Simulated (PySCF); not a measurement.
A species of formula C6H6 has this rotational fingerprint, computed with PBE0/def2-SVPD in PySCF (dipole) on a GFN2-xTB geometry, gas phase:

```
Rotational constants : A = 21952, B = 1382, C = 1372 MHz
Dipole components    : |μa| = 0.00 D, |μb| = 0.00 D, |μc| = 0.09 D
Inertial defect      : -20.33 u·Å²
κ                    : -1.00
```

Question: Which candidate fits, each taken in the one conformer that was computed?
A. benzene, `c1ccccc1`
B. divinylacetylene, `C=CC#CC=C`

Answer: B. It is C=CC#CC=C, a near-prolate asymmetric top, point group C2. The candidates at the same level (rigid rotor, commonest isotopes):

```csv
SMILES,A (MHz),B (MHz),C (MHz),μa (D),μb (D),μc (D),Δ (u·Å²),point group,rotor
c1ccccc1,5783,5783,2892,0.00,0.00,0.00,0.00,D6h,oblate symmetric top
C=CC#CC=C,21952,1382,1372,0.00,0.00,0.09,-20.33,C2,near-prolate asymmetric top
```

`c1ccccc1` has B 318 % too high. In the right answer the symmetry axis of this C2 structure is c, so μa and μb vanish by symmetry. No structure here is proved a minimum.

Of two timed runs behind this (TDDFT PBE0/def2-SVPD; inputs of 12 atoms), the shorter took 14 s of wall time and the longer 17 s, on one thread of Intel Xeon Platinum 8488C (where recorded). Some hosts were shared with other jobs.
